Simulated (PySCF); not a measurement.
# Calibrating a computed gas-phase basicity (−ΔG)

Level of theory: ωB97X-D3(BJ)/def2-TZVP single points in PySCF, grid level 2; every species was optimised with PBE0-D3(BJ)/def2-SVP. ωB97X-D3(BJ) is ωB97X-V with D3(BJ) in place of VV10. Zero-point and thermal terms (298.15 K, 1 bar) come from unscaled PBE0-D3(BJ)/def2-SVP harmonic frequencies, with soft modes damped to free rotors in the entropy.

```csv
molecule,computed / kJ/mol,measured / kJ/mol
`CC#N` (C2H3N),761,748
`c1cn[nH]c1` (C3H4N2),875,860
"2-methylallylamine, `C=C(C)CN` (C4H9N)",894,884
`CNC` (C2H7N),904,896
"pyrrolidine, `C1CCNC1` (C4H9N)",927,?
"1-methylazetidine, `CN1CCC1` (C4H9N)",937,852
"N,N-dimethylisopropylamine, `CC(C)N(C)C` (C5H13N)",948,940
```

Q: Fit a straight line to the complete rows and predict the measured value of pyrrolidine, `C1CCNC1` (C4H9N).

A: measured = 102.3 + 0.8585·computed (6 points, rms 26 kJ/mol, correlation 0.894). At 927 this gives 898 kJ/mol; the measured value is 915 kJ/mol, so the fit is off by 17. One far point carries much of this line.

Measured values: NIST Chemistry WebBook, evaluated or the median of agreeing entries.

1-methylazetidine: the gap is larger than usual, and may come from another state, site, conformer or species, from the functional or basis, or from an outlying measurement.

(pyrrolidine) Structures, frequencies and single points took 15 min of wall time on 1 thread of Arm Neoverse N1 (shared host), launched as `OMP_NUM_THREADS=1 python redox_run.py task.json out`.
